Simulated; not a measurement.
Input file:

```yaml
crystal:
  periodic: [false, false, false]
  atoms:
    - {symbol: Ge, position_ang: [0.000000, 0.003809, 0.464027]}
    - {symbol: B, position_ang: [0.000000, 0.718032, -1.451954]}
    - {symbol: N, position_ang: [0.000000, -0.573961, -1.285801]}
basis:
  gaussian: {orbitals: cc-pVDZ}
total_charge: 1
magnetization: {spin_polarized: true, initial_magnetization: 1}
correlation: {method: ccsdt_q, electrons: outside_noble_gas}
```

```sh
$ dft run in.yaml --threads 2 --pin off --events-out ev --progress --plain --max-ram 24576MiB --backend cuda --devices 0, --max-vram 18GiB
```

Output:

```
1080 factors; integrals over basis functions are off by at most 2.5e-7 eV
mean field evaluation 1: about -58603.5366 eV, gradient 4.9e1 eV
mean field evaluation 2: about -58603.6770 eV, gradient 4.9e1 eV
mean field evaluation 4: about -58615.6256 eV, gradient 5.5e0 eV
mean field evaluation 8: about -58616.2611 eV, gradient 4.9e-1 eV
mean field evaluation 16: about -58616.3122 eV, gradient 3.6e-2 eV
mean field evaluation 32: about -58616.2980 eV, gradient 2.3e-1 eV
mean field evaluation 64: about -58616.3124 eV, gradient 4.7e-6 eV
mean field evaluation 96: about -58616.1864 eV, gradient 8.9e-1 eV
mean field evaluation 128: about -58605.5862 eV, gradient 3.2e1 eV
mean field evaluation 160: about -58608.7963 eV, gradient 9.5e0 eV
...
cycle  17  -8.45780180 eV  change   -5.9e-5 eV  update   5.3e-5
cycle  18  -8.45783504 eV  change   -3.3e-5 eV  update   2.6e-5
cycle  19  -8.45781357 eV  change    2.1e-5 eV  update   1.4e-5
cycle  20  -8.45780430 eV  change    9.3e-6 eV  update   8.1e-6
cycle  21  -8.45780448 eV  change   -1.8e-7 eV  update   5.1e-6
cycle  22  -8.45780734 eV  change   -2.9e-6 eV  update   3.4e-6
cycle  23  -8.45780842 eV  change   -1.1e-6 eV  update   2.3e-6
cycle  24  -8.45781051 eV  change   -2.1e-6 eV  update   1.5e-6
cycle  25  -8.45781129 eV  change   -7.8e-7 eV  update   9.0e-7
cycle  26  -8.45781136 eV  change   -6.7e-8 eV  update   6.0e-7
perturbative correction -0.05709393 eV, -0.0020981634 hartree
Total energy: -58624.82733419 eV, -2154.4226671963 hartree
```

Ran on 2 threads of AMD EPYC 7R13 with a shared H100 80 GB, shared host: 19 s wall, 0.83 GiB peak host memory.
